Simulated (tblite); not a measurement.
Q: What does the GFN2-xTB structure of `[N]=COC=O` [radical] look like in three dimensions? (Doublet state.)

A: 
```xyz
7
C2H2NO2 angstrom
N      1.207    1.197    0.041
C      1.142   -0.019    0.001
O     -0.021   -0.788   -0.031
C     -1.136   -0.066   -0.011
O     -1.188    1.122    0.029
H      2.004   -0.696   -0.017
H     -2.005   -0.745   -0.039
```

Orientation and origin are arbitrary. Atoms count from 1 in this order. Of the pairs four or more bonds apart, N1···O5 is among the closest relative to their van der Waals radii: 2.40 Å, 78 % of the sum of Bondi's values. The 5 heavy atoms lie in one plane (0.000 Å rms). C2 (carbon bonded to N, O and H) is planar (angles 126.6°, 125.1° and 108.3°, sum 360.0°, 0.00 Å off the plane of its three neighbours). The 3 C–O bonds span 1.190 Å (C4=O5, drawn double) to 1.395 Å (C2–O3, drawn single), a spread of 0.205 Å.

Bonds between heavy atoms (Å): N1=C2 1.219, C2–O3 1.395, O3–C4 1.329, C4=O5 1.190.

The geometry is computed with GFN2-xTB (gas phase). This method treats the open shell by occupation alone, without spin polarisation.

Point group: Cs (every atom within 0.08 Å of its image). Its GFN2-xTB frequencies are all real (lowest 189 cm⁻¹). Torsions: N1–C2–O3–C4 0°, C2–O3–C4–O5 0°.

One conformer stands for the species.

Wall times with 7 atoms in the input: GFN2-xTB geometry optimisation, 0.17 s; GFN2-xTB harmonic vibrations run, 0.26 s. They ran on one thread of Intel Xeon at 2.5 GHz. The times give a sense of scale, and aren't a controlled comparison. The hosts were shared with other jobs.
